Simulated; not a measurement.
Mulliken charges of C₂H₃FO₂, SMILES `OC(O)=CF` from r2SCAN/def2-TZVPP (PBE0-D4/def2-TZVP geometry).

```json
{"atom": "O1", "x (Å)": "0.570", "y (Å)": "1.262", "z (Å)": "0.089", "charge (e)": "-0.317"}
{"atom": "C2", "x (Å)": "0.235", "y (Å)": "-0.039", "z (Å)": "0.189", "charge (e)": "0.296"}
{"atom": "O3", "x (Å)": "1.090", "y (Å)": "-0.748", "z (Å)": "0.937", "charge (e)": "-0.315"}
{"atom": "C4", "x (Å)": "-0.845", "y (Å)": "-0.579", "z (Å)": "-0.367", "charge (e)": "0.016"}
{"atom": "F5", "x (Å)": "-1.691", "y (Å)": "0.247", "z (Å)": "-1.037", "charge (e)": "-0.240"}
{"atom": "H6", "x (Å)": "-0.066", "y (Å)": "1.695", "z (Å)": "-0.493", "charge (e)": "0.231"}
{"atom": "H7", "x (Å)": "1.932", "y (Å)": "-0.279", "z (Å)": "0.949", "charge (e)": "0.223"}
{"atom": "H8", "x (Å)": "-1.133", "y (Å)": "-1.616", "z (Å)": "-0.324", "charge (e)": "0.106"}
```

Problem. By hand: the dipole of these point charges (1 e Å = 4.8032 D).

Solution. Σ q r = (0.233, -0.086, 0.039) e Å, of length 0.251 e Å = 1.21 D.

Problem. How does the dipole of the full density compare? (An estimate is asked.)

Solution. The calculation gave: (0.263, 0.131, -0.031) e Å, 1.42 D; the point charges give 0.85 times that, at 49° from its direction.

Point charges leave out the atoms' own dipoles, such as those of lone pairs, and Mulliken's split depends on the basis, so the two needn't agree.

Wall times of runs on this molecule (8 atoms): PBE0-D4/def2-TZVPP single point, 1.6 s; PBE0-D4/def2-TZVP relaxation, 32 s; PBE0-D4/def2-TZVP vibrational analysis, 64 s. They ran on 2 threads of Intel Xeon Platinum 8581C. The hosts were shared, and the program was a development build.
